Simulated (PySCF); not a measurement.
Basis-set dependence of excited states

Species: trifluoroethylene, C2HF3.
SMILES: `FC=C(F)F`

TDDFT with PBE0 (PySCF), vertical singlets, core orbitals frozen in the response, spherical d and f functions. Geometry: PBE0-D3(BJ)/def2-SVP; no solvent, vibrations or thermal averaging.

| basis | functions | diffuse | S1 (eV) | S2 (eV) | S3 (eV) | S4 (eV) | S5 (eV) | LUMO (eV) | α (au) |
| --- | --- | --- | --- | --- | --- | --- | --- | --- | --- |
| 6-31G* | 72 | no | 7.41 | 8.31 | 9.23 | 9.90 | 10.15 | 1.10 | 21.5 |
| def2-SVP | 75 | no | 7.37 | 8.26 | 8.75 | 9.67 | 9.95 | 0.74 | 21.4 |
| 6-31+G* | 92 | yes | 6.41 | 6.96 | 7.52 | 7.69 | 8.37 | 0.29 | 26.0 |
| def2-SVPD | 117 | yes | 6.69 | 7.30 | 7.91 | 8.17 | 9.25 | 0.34 | 28.2 |
| aug-cc-pVDZ | 124 | yes | 6.26 | 6.81 | 7.28 | 7.54 | 8.18 | -0.01 | 28.3 |
| def2-TZVP | 161 | no | 6.99 | 8.00 | 8.03 | 8.55 | 9.96 | 0.58 | 25.9 |
| def2-TZVPD | 203 | yes | 6.39 | 6.95 | 7.55 | 7.72 | 8.53 | 0.24 | 28.8 |
| aug-cc-pVTZ | 253 | yes | 6.25 | 6.80 | 7.23 | 7.46 | 8.05 | -0.06 | 28.8 |

Problem. Compare the sets with the largest diffuse one.

Solution. States are compared by their number. Against the largest diffuse basis here (aug-cc-pVTZ, itself not a converged limit), sets without diffuse functions differ by up to 1.15 eV in S1 and 2.10 eV in S5; the smaller diffuse sets differ by up to 0.44 and 1.19 eV. State by state, the largest deviation of a set without diffuse functions is S1 1.15, S2 1.51, S3 2.00, S4 2.44, S5 2.10 eV. The same number needn't mean the same state in each row. Against aug-cc-pVTZ the polarisability deviates by -25% in 6-31G*, -26% in def2-SVP, -10% in 6-31+G*, -2% in def2-SVPD, -2% in aug-cc-pVDZ, -10% in def2-TZVP, 0% in def2-TZVPD. A single + in a Pople set puts diffuse functions on heavy atoms only.

Cost: 8 timed runs behind this (inputs of 6 atoms) needed 3.6 to 19 s of wall time each (median 8.5 s), on one thread of Arm Neoverse V1. Of these: TDDFT PBE0/6-31G*, 3.6 s; TDDFT PBE0/def2-SVP, 3.8 s; TDDFT PBE0/aug-cc-pVDZ, 7 s; TDDFT PBE0/def2-TZVP, 10 s; TDDFT PBE0/def2-TZVPD, 14 s; TDDFT PBE0/aug-cc-pVTZ, 19 s. The times give a sense of scale, and aren't a controlled comparison. The hosts were shared with other jobs.
